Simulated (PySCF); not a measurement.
# Si2H4 (SMILES [SiH][SiH3]): UPBE0/STO-6G

What is the vertical triplet–singlet gap of Si2H4 at UPBE0/STO-6G? The job is set up through a Python script.

The calculation is run with PySCF 2.14.0.

4 further runs of the same task are left out: 4 set aside as unsound or not needed.

## (1) Starting point

Si2H4: 6 atoms, total charge 0, spin state triplet. SMILES: `[SiH][SiH3]`. Geometry: relaxed at GFN2-xTB.

Bond lengths: Si1–Si2 2.254 Å, Si1–H3 1.473 Å, Si2–H4 1.467 Å, Si2–H5 1.474 Å, Si2–H6 1.474 Å. Angles: Si1–Si2–H4 105.5°, Si1–Si2–H5 115.5°, Si1–Si2–H6 115.4°, Si2–Si1–H3 128.8°, H4–Si2–H5 107.9°, H4–Si2–H6 107.9°, H5–Si2–H6 104.3°.

## (2) A single-point energy at UPBE0/STO-6G

File calc.py:

```python
# [SiH][SiH3]
from pyscf import gto, dft

system = gto.Mole()
system.atom = '''
Si   0.322720  -1.575880   0.287350
Si  -0.300130   0.523270  -0.245660
H    1.427930  -2.017820   1.155760
H   -1.456530   0.376070  -1.136010
H    0.714920   1.325330  -0.951090
H   -0.708920   1.369020   0.889660
'''
system.spin = 2
system.max_memory = 1860
system.verbose = 3
system.basis = 'sto-6g'
system.build()

ks = dft.UKS(system)
ks.xc = 'pbe0'
ks.grids.level = 5
ks.conv_tol = 1e-10
ks.kernel()
if not ks.converged:
    ks = ks.newton().run(ks.mo_coeff, ks.mo_occ)

e_final = ks.e_tot
print('E(%s) = %.9f' % ('PBE0', e_final))
```

Run with:

```bash
OMP_NUM_THREADS=1 python calc.py
```

Output:

```text
WARN: HOMO -0.0701157717665475 >= LUMO -0.144336428187867

converged SCF energy = -578.903051437977  <S^2> = 2.0019437  2S+1 = 3.0012955
E(PBE0) = -578.903051438
```

Wall time 6 s (1 thread of Arm Neoverse V1, shared host); peak memory 0.21 GiB.

## (3) The singlet

File input.py:

```python
from pyscf import gto, dft

mol = gto.M(
    atom=[
    ('Si', (0.322720, -1.575880, 0.287350)),
    ('Si', (-0.300130, 0.523270, -0.245660)),
    ('H', (1.427930, -2.017820, 1.155760)),
    ('H', (-1.456530, 0.376070, -1.136010)),
    ('H', (0.714920, 1.325330, -0.951090)),
    ('H', (-0.708920, 1.369020, 0.889660)),
],
    max_memory=1860,
    basis='sto-6g',
    verbose=3,
)

ks = dft.RKS(mol, xc='pbe0')
ks.conv_tol = 1e-10
ks.grids.level = 5
ks.kernel()
if not ks.converged:
    ks = ks.newton().run(ks.mo_coeff, ks.mo_occ)

etot = ks.e_tot
print('Final energy', etot)
```

Run with:

```bash
OMP_NUM_THREADS=1 python input.py
```

Output:

```text
converged SCF energy = -578.896041006248
Final energy -578.8960410062483
```

Wall time 3.9 s (1 thread of Arm Neoverse V1, shared host); peak memory 0.21 GiB.

## (4) Summary of results

At UPBE0/STO-6G:

| quantity | value |
| --- | --- |
| triplet: total energy | -578.90305 Eh |
| triplet: dipole moment | 0.61 D |
| triplet: HOMO energy (highest over α and β) | -1.86 eV |
| triplet: LUMO energy (lowest over α and β) | 1.32 eV |
| triplet: ⟨S²⟩ | 2.002 |
| singlet: total energy | -578.89604 Eh |
| singlet: dipole moment | 0.95 D |
| singlet: HOMO energy | -1.72 eV |
| singlet: LUMO energy | 1.08 eV |
| singlet: HOMO–LUMO gap | 2.80 eV |
| vertical energy of the singlet above the triplet | 0.191 eV |

What this shows: At this shape the singlet lies 0.19 eV (4.4 kcal/mol) above the triplet. In a minimal basis such a difference can be off by several eV, whatever the method.
